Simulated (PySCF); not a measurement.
The dipole of 1,2,3-pentatriene (`C=C=C=CC`) from its density and from atomic charges.

Coordinates (PBE0-D3(BJ)/def2-SVP, Å) and charges (e) from the PBE0/pcSseg-1 density (PySCF):

```tsv
atom	x	y	z	Mulliken	IAO	Hirshfeld	ESP-fitted
C1	2.929	0.124	0.006	-0.2107	-0.3327	-0.0981	-0.5788
C2	1.619	0.274	-0.027	-0.1451	-0.0214	-0.0373	+0.2397
C3	0.355	0.428	-0.059	+0.0627	-0.0556	-0.0477	-0.3409
C4	-0.959	0.574	-0.092	-0.3102	-0.1372	-0.0261	+0.1057
C5	-1.950	-0.541	-0.003	-0.2368	-0.4116	-0.1075	-0.3324
H6	3.601	0.985	-0.064	+0.1530	+0.1680	+0.0569	+0.2259
H7	3.386	-0.866	0.104	+0.1523	+0.1677	+0.0567	+0.2340
H8	-1.361	1.591	-0.191	+0.1380	+0.1611	+0.0548	+0.0985
H9	-1.456	-1.517	0.097	+0.1282	+0.1544	+0.0478	+0.1378
H10	-2.621	-0.398	0.861	+0.1342	+0.1537	+0.0502	+0.1054
H11	-2.592	-0.564	-0.900	+0.1343	+0.1537	+0.0503	+0.1052
```

What dipole does each set of charges give (1 e·Å = 4.803 D), and what does the density give?

The full density gives (-0.75, -0.19, 0.01) D, 0.78 D in size; dipole vectors point from the negative to the positive end.

```tsv
scheme	μx	μy	μz	size (D)	share of the full size (%)	angle to the full dipole (°)
Mulliken	-0.38	-0.84	0.07	0.92	118	52
IAO	-0.80	-0.15	0.00	0.82	105	3
Hirshfeld	-0.67	-0.13	0.00	0.68	88	4
ESP-fitted	-0.76	-0.22	0.01	0.79	102	1
```

Which set comes closest?

Length of the difference vector: ESP-fitted 0.03 D, IAO 0.06 D, Hirshfeld 0.11 D, Mulliken 0.75 D. Closest: ESP-fitted. The schemes that divide the density aren't constrained to reproduce the dipole.

What is left for the Hirshfeld atoms' own dipoles?

The Hirshfeld atoms' densities add up to the full density, so μ = Σ q r + Σ (atomic dipoles). The atomic dipoles sum to (-0.75, -0.19, 0.01) − (-0.67, -0.13, 0.00) = (-0.08, -0.06, 0.01) D, 0.11 D in size.

With the origin at the mean of the coordinates, (0.086, 0.008, -0.024) Å, which are the largest single terms, by size, of the Hirshfeld dipole along the direction of the full one?

C1 +1.31, C5 -1.09, H6 -1.00, H7 -0.81, H11 +0.66 D; all 11 atoms together +0.68 D. The single terms depend on the origin, their sum doesn't.

Give the size of the full dipole in other units.

0.78 D = 0.306 au = 0.162 e·Å = 2.59 × 10⁻³⁰ C·m.

Geometry: PBE0-D3(BJ)/def2-SVP; no solvent, vibrations or thermal averaging.

These values come from a run that also computed NMR shieldings. Time: 6.3 s of wall time. Hardware: one thread of an Arm Neoverse V1, no GPU, shared host.
